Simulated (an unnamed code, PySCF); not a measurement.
Species: C4H4NS, net charge 0, doublet state. It need not be the lowest isomer of its formula. 
Coordinates optimised at B3LYP-D3(BJ)/def2-TZVP (unnamed code):
SMILES: s1[c]c(cc1)N
```xyz
10

N     -2.1823    -0.6517    -0.4154
C     -0.8978    -0.3249    -0.1783
C     -0.5549     1.0535     0.0532
S      1.1109     1.0618     0.3066
C      1.3578    -0.6811     0.1169
C      0.1730    -1.2840    -0.1411
H     -2.8638     0.0899    -0.4220
H     -2.4790    -1.5975    -0.5835
H      2.3257    -1.1529     0.2020
H      0.0509    -2.3474    -0.2981
```
Charge 0, spin multiplicity 2.
Markedly spin-contaminated UHF reference, which strains HF, MP2 and, less, CCSD(T): Nc1[c]scc1.

Property: enthalpy of formation at 298 K (from the atomisation energy, B3LYP-D3(BJ)/def2-TZVP harmonic zero-point and thermal terms from PySCF, and the atoms' enthalpies of formation in the G2/97 table; no spin-orbit terms, and no core term in the frozen-core levels), in eV. Cores are frozen in the correlated levels unless marked. Open shells are spin-unrestricted. Spin-orbit coupling is left out. Non-relativistic. The coupled-cluster limit lacks core correlation, which all-electron functionals hold. CBS(X,Y): correlation extrapolated as X^-3; Hartree-Fock from the larger set.

| level | program | enthalpy of formation at 298 K (eV) |
|---|---|---|
| r2SCAN/def2-TZVPD | unnamed code | 3.71 |

Question: Estimate the value at CCSD(T)/CBS(cc-pV(T+d)Z,cc-pV(Q+d)Z) as computed with the unnamed code.

Answer: 4.36 eV, so r2SCAN/def2-TZVPD differs from it by -0.65 eV.
